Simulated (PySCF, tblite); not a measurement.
# C₅H₁₀: diradical character, part 2 of 2

tblite 0.8.0 and PySCF 2.14.0. Atoms count from 0. The steps go on from the part before.

### 7 Diradical character: B3LYP/def2-SVP, geometry of multiplicity 3

What the job is given:

```
{"job": {"kind": "bs", "xc": "B3LYP", "basis": "def2-SVP", "rks": true, "grid": 1}, "charge": 0, "high_spin_multiplicity": 3}
C      2.148279    -0.058908     0.363525
C      1.236125    -0.355121    -0.770305
C     -0.141134     0.295526    -0.655782
C     -0.965774    -0.216939     0.521146
C     -2.318769     0.383886     0.620042
H      2.132465     0.925568     0.841411
H      2.970303    -0.731254     0.619928
H      1.123801    -1.448157    -0.888787
H      1.702585    -0.015273    -1.720206
H     -0.021764     1.389718    -0.565030
H     -0.702600     0.128646    -1.591051
H     -0.409343    -0.056641     1.462766
H     -1.045687    -1.323806     0.437871
H     -2.890464     0.330534     1.549504
H     -2.827052     0.768200    -0.268957
```

Level: B3LYP/def2-SVP high-spin, broken-symmetry and restricted single points, gas phase.

Output:

```text
high-spin state, multiplicity 3
final grid: 50624 points
cycle   1  E = -196.2824746564  dE = -1.895e-02  |g| = 7.325e-02  |ddm| = 5.229e-01
cycle   2  E = -196.2815805031  dE =  8.942e-04  |g| = 8.479e-02  |ddm| = 1.767e-01
cycle   3  E = -196.2855788548  dE = -3.998e-03  |g| = 5.586e-03  |ddm| = 9.504e-02
cycle   4  E = -196.2855960652  dE = -1.721e-05  |g| = 3.877e-03  |ddm| = 9.822e-03
cycle   5  E = -196.2856059214  dE = -9.856e-06  |g| = 6.591e-04  |ddm| = 5.332e-03
cycle   6  E = -196.2856063172  dE = -3.959e-07  |g| = 2.694e-04  |ddm| = 1.459e-03
cycle   7  E = -196.2856063636  dE = -4.635e-08  |g| = 1.119e-04  |ddm| = 4.870e-04
cycle   8  E = -196.2856063704  dE = -6.800e-09  |g| = 2.471e-05  |ddm| = 1.323e-04
converged SCF energy = -196.2856063704

broken-symmetry state, M_S = 0, start: spins of the second site flipped
final grid: 50624 points
cycle   1  E = -196.2856070181  dE = -3.011e-03  |g| = 1.149e-02  |ddm| = 1.204e-01
cycle   2  E = -196.2857777146  dE = -1.707e-04  |g| = 4.139e-03  |ddm| = 2.373e-02
cycle   3  E = -196.2858020241  dE = -2.431e-05  |g| = 2.250e-03  |ddm| = 1.074e-02
cycle   4  E = -196.2858051888  dE = -3.165e-06  |g| = 6.139e-04  |ddm| = 3.119e-03
cycle   5  E = -196.2858054911  dE = -3.023e-07  |g| = 1.586e-04  |ddm| = 1.106e-03
cycle   6  E = -196.2858055050  dE = -1.386e-08  |g| = 3.942e-05  |ddm| = 2.350e-04
cycle   7  E = -196.2858055060  dE = -1.017e-09  |g| = 1.817e-05  |ddm| = 6.163e-05
converged SCF energy = -196.2858055060

<S^2> high spin = 2.0076, broken symmetry = 1.0048
E(HS) - E(BS) = 43.71 cm-1
J_noodleman = -43.71 cm-1
J_unprojected = -21.85 cm-1
J_yamaguchi = -43.58 cm-1

restricted closed-shell singlet
final grid: 50624 points
cycle   1  E = -195.6939157408  dE =  4.964e-01  |g| = 1.088e+00  |ddm| = 1.725e+00
cycle   2  E = -185.3100469001  dE =  1.038e+01  |g| = 4.004e+00  |ddm| = 1.353e+01
cycle   3  E = -195.6353199650  dE = -1.033e+01  |g| = 1.198e+00  |ddm| = 1.324e+01
cycle   4  E = -195.9258118082  dE = -2.905e-01  |g| = 6.893e-01  |ddm| = 6.901e-01
cycle   5  E = -195.9135512080  dE =  1.226e-02  |g| = 7.216e-01  |ddm| = 2.143e+00
cycle   6  E = -195.9683777290  dE = -5.483e-02  |g| = 6.789e-01  |ddm| = 2.074e+00
cycle   7  E = -196.0026458110  dE = -3.427e-02  |g| = 6.478e-01  |ddm| = 1.492e-01
cycle   8  E = -195.9394361946  dE =  6.321e-02  |g| = 7.199e-01  |ddm| = 2.198e-01
cycle   9  E = -195.8719722631  dE =  6.746e-02  |g| = 8.086e-01  |ddm| = 2.341e-01
cycle  10  E = -195.9057519330  dE = -3.378e-02  |g| = 7.469e-01  |ddm| = 2.156e+00
cycle  11  E = -195.8382093443  dE =  6.754e-02  |g| = 8.441e-01  |ddm| = 2.407e-01
cycle  12  E = -196.0271376512  dE = -1.889e-01  |g| = 6.375e-01  |ddm| = 2.043e+00
cycle  13  E = -195.9447646541  dE =  8.237e-02  |g| = 7.429e-01  |ddm| = 2.593e-01
cycle  14  E = -195.9438034828  dE =  9.612e-04  |g| = 7.434e-01  |ddm| = 4.983e-03
cycle  15  E = -195.9715468932  dE = -2.774e-02  |g| = 7.115e-01  |ddm| = 9.072e-02
cycle  16  E = -195.9557490863  dE =  1.580e-02  |g| = 7.272e-01  |ddm| = 6.605e-02
cycle  17  E = -195.9988532690  dE = -4.310e-02  |g| = 6.775e-01  |ddm| = 1.345e-01
cycle  18  E = -195.9707815816  dE =  2.807e-02  |g| = 7.113e-01  |ddm| = 8.515e-02
cycle  19  E = -196.2255317265  dE = -2.548e-01  |g| = 6.913e-02  |ddm| = 1.138e+00
cycle  20  E = -196.2189334502  dE =  6.598e-03  |g| = 1.464e-01  |ddm| = 1.432e-01
cycle  21  E = -196.2266729666  dE = -7.740e-03  |g| = 3.028e-02  |ddm| = 1.404e-01
cycle  22  E = -196.2269987703  dE = -3.258e-04  |g| = 5.941e-03  |ddm| = 4.252e-02
cycle  23  E = -196.2270061385  dE = -7.368e-06  |g| = 3.444e-03  |ddm| = 1.065e-02
cycle  24  E = -196.2270048188  dE =  1.320e-06  |g| = 3.788e-03  |ddm| = 1.653e-03
cycle  25  E = -196.2270094418  dE = -4.623e-06  |g| = 1.458e-03  |ddm| = 2.856e-03
cycle  26  E = -196.2270101678  dE = -7.260e-07  |g| = 4.387e-04  |ddm| = 1.222e-03
cycle  27  E = -196.2270102381  dE = -7.023e-08  |g| = 7.799e-05  |ddm| = 6.245e-04
cycle  28  E = -196.2270102403  dE = -2.265e-09  |g| = 4.049e-06  |ddm| = 9.135e-05
converged SCF energy = -196.2270102403
```

It took 13 s on 1 thread of Intel Xeon Platinum 8488C, shared host; peak memory 0.53 GiB.

In short:

| quantity | value |
| --- | --- |
| J (Yamaguchi) | -44 cm⁻¹ |
| low less high spin, projected | -0.3 kcal/mol |
| closed shell less high spin (no spin gap: the broken-symmetry state lies far lower) | 36.8 kcal/mol |

### 8 Diradical character: CASSCF and SC-NEVPT2/def2-SVP (2,2), geometry of multiplicity 3

Settings changed since step 7:

```diff
@@ -1,2 +1,2 @@
-{"job": {"kind": "bs", "xc": "B3LYP", "basis": "def2-SVP", "rks": true, "grid": 1}, "charge": 0, "high_spin_multiplicity": 3}
+{"job": {"kind": "cas", "basis": "def2-SVP", "active": "magnetic", "xc": "BHandHLYP"}, "charge": 0, "high_spin_multiplicity": 3}
 C      2.148279    -0.058908     0.363525
```

Level: CASSCF and SC-NEVPT2/def2-SVP spin states, gas phase.

Output:

```text
start orbitals: natural orbitals of the high-spin BHandHLYP determinant (converged)
active space: 2 electrons in 2 orbitals, 19 closed; orbitals optimised for multiplicities 3 1
macro   0  E = -194.9123893103  dE =  0.000e+00  |g| = 4.276e-01
macro   1  E = -194.9208821305  dE = -8.493e-03  |g| = 8.581e-02
macro   2  E = -194.9215759420  dE = -6.938e-04  |g| = 3.357e-02
macro   3  E = -194.9216354764  dE = -5.953e-05  |g| = 7.998e-03
macro   4  E = -194.9216435803  dE = -8.104e-06  |g| = 3.015e-03
macro   5  E = -194.9216442541  dE = -6.737e-07  |g| = 9.489e-04
macro   6  E = -194.9216444239  dE = -1.699e-07  |g| = 3.865e-04
macro   7  E = -194.9216444537  dE = -2.975e-08  |g| = 1.894e-04
CASSCF converged, mean energy = -194.9216444537
2S+1 = 3  root 0  E(CAS) = -194.92158323  E(NEVPT2) = -195.59369557  occupations 1.000 1.000
2S+1 = 1  root 0  E(CAS) = -194.92170568  E(NEVPT2) = -195.59387599  occupations 1.044 0.956
2S+1 = 1  root 1  E(CAS) = -194.51561827  E(NEVPT2) = -195.43561171  occupations 1.997 0.003
2S+1 = 1  root 2  E(CAS) = -194.51190634  E(NEVPT2) = -195.39780784  occupations 1.997 0.003
D(spin-spin) = -0.0298 cm-1, E/D = 0.005
D(spin-orbit) = 0.0000 cm-1, D(total) = -0.0298 cm-1, E/D = 0.005
```

Run time: 8.6 s. Hardware: 1 thread of Intel Xeon Platinum 8488C, shared host; peak memory 0.66 GiB.

Key values:

| quantity | value |
| --- | --- |
| J (CASSCF) | -13 cm⁻¹ |
| J (NEVPT2) | -20 cm⁻¹ |
| low less high spin (NEVPT2) | -0.1 kcal/mol |
| diradical index y0 | 0.96 |
| zero-field D | -0.030 cm⁻¹ |

### 9 Diradical character: CASSCF and SC-NEVPT2/def2-SVP (2,2), geometry of multiplicity 3

Settings changed since step 8:

```diff
@@ -1,2 +1,2 @@
-{"job": {"kind": "cas", "basis": "def2-SVP", "active": "magnetic", "xc": "BHandHLYP"}, "charge": 0, "high_spin_multiplicity": 3}
+{"job": {"kind": "cas", "basis": "def2-SVP", "active": "natural", "max": 4, "thr": 0.006, "orbitals": "average", "xc": "HF", "conv": 0.001}, "charge": 0, "high_spin_multiplicity": 3}
 C      2.148279    -0.058908     0.363525
```

Method: CASSCF and SC-NEVPT2/def2-SVP spin states, gas phase.

Output:

```text
start orbitals: natural orbitals of the high-spin HF determinant (converged)
active space: 2 electrons in 2 orbitals, 19 closed; orbitals optimised for multiplicities 3 1
macro   0  E = -194.9215583393  dE =  0.000e+00  |g| = 1.790e-02
macro   1  E = -194.9216276137  dE = -6.927e-05  |g| = 7.622e-03
macro   2  E = -194.9216431479  dE = -1.553e-05  |g| = 2.599e-03
macro   3  E = -194.9216442073  dE = -1.059e-06  |g| = 8.788e-04
macro   4  E = -194.9216444171  dE = -2.098e-07  |g| = 3.184e-04
CASSCF converged, mean energy = -194.9216444171
2S+1 = 3  root 0  E(CAS) = -194.92158320  E(NEVPT2) = -195.59369406  occupations 1.000 1.000
2S+1 = 1  root 0  E(CAS) = -194.92170564  E(NEVPT2) = -195.59387453  occupations 1.044 0.956
2S+1 = 1  root 1  E(CAS) = -194.51566551  E(NEVPT2) = -195.43557017  occupations 1.997 0.003
2S+1 = 1  root 2  E(CAS) = -194.51194908  E(NEVPT2) = -195.39772601  occupations 1.998 0.002
D(spin-spin) = -0.0298 cm-1, E/D = 0.005
D(spin-orbit) = 0.0000 cm-1, D(total) = -0.0298 cm-1, E/D = 0.005
```

It took 4.1 s on 1 thread of Intel Xeon Platinum 8488C, shared host; peak memory 0.54 GiB.

In short:

| quantity | value |
| --- | --- |
| J (CASSCF) | -13 cm⁻¹ |
| J (NEVPT2) | -20 cm⁻¹ |
| low less high spin (NEVPT2) | -0.1 kcal/mol |
| diradical index y0 | 0.96 |
| zero-field D | -0.030 cm⁻¹ |

### 10 Spin gaps side by side

J for H = −2J S1·S2; the gap is low spin less high spin (projected; unprojected where the broken-symmetry state collapsed; or NEVPT2):

| step | level | geometry | J (cm⁻¹) | gap (kcal/mol) | time |
| --- | --- | --- | --- | --- | --- |
| 4 | CASSCF and SC-NEVPT2/def2-SVP (2,2) | geometry of multiplicity 3 | -20 | -0.1 | 4.3 s |
| 5 | HF/def2-SVP | geometry of multiplicity 3 | -22 | -0.1 | 2.3 s |
| 6 | CAM-B3LYP/def2-SVP | geometry of multiplicity 3 | -35 | -0.2 | 12 s |
| 7 | B3LYP/def2-SVP | geometry of multiplicity 3 | -44 | -0.3 | 13 s |
| 8 | CASSCF and SC-NEVPT2/def2-SVP (2,2) | geometry of multiplicity 3 | -20 | -0.1 | 8.6 s |
| 9 | CASSCF and SC-NEVPT2/def2-SVP (2,2) | geometry of multiplicity 3 | -20 | -0.1 | 4.1 s |

CASSCF times leave out a start SCF that an earlier step had already made.

### 11 What came out

The summary covers parts 1 to 2.

```
                                                                                             quantity                                                                   value
                 J (CASSCF) (step 4, CASSCF and SC-NEVPT2/def2-SVP (2,2), geometry of multiplicity 3)                                                                -13 cm⁻¹
                 J (NEVPT2) (step 4, CASSCF and SC-NEVPT2/def2-SVP (2,2), geometry of multiplicity 3)                                                                -20 cm⁻¹
low less high spin (NEVPT2) (step 4, CASSCF and SC-NEVPT2/def2-SVP (2,2), geometry of multiplicity 3)                                                           -0.1 kcal/mol
         diradical index y0 (step 4, CASSCF and SC-NEVPT2/def2-SVP (2,2), geometry of multiplicity 3)                                                                    0.96
                                                                       J (geometry of multiplicity 3)  -44 (B3LYP/def2-SVP) to -20 cm⁻¹ (CASSCF and SC-NEVPT2/def2-SVP (2,2))
```

What this shows: The levels (geometry of multiplicity 3) with a meaningful J put the low-spin state lower (antiferromagnetic coupling), from -44 to -20 cm⁻¹.
